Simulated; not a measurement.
## Rock-salt SrTe

The numbers are results of G0W0@r²SCAN (hard PAW, contour deformation, complete-basis limit), not measurements.

Run with largest k mesh 6×6×6 (not extrapolated in the mesh).

Cell: measured lattice: a = b = c = 6.640 Å, α = β = γ = 90.00°.

```
Quantity   Result
--------  -------
band gap  3.21 eV
```

Note: cell and atoms aren't relaxed at this level; the gap holds a correction of +0.16 eV to the complete basis.

Spin–orbit coupling is not included; with these elements it can move the gap by several tenths of an eV or more.

The computed numbers hold no vibrational or temperature effects.

It cost about 2.5 core-hours (a rough figure) of CPU time.
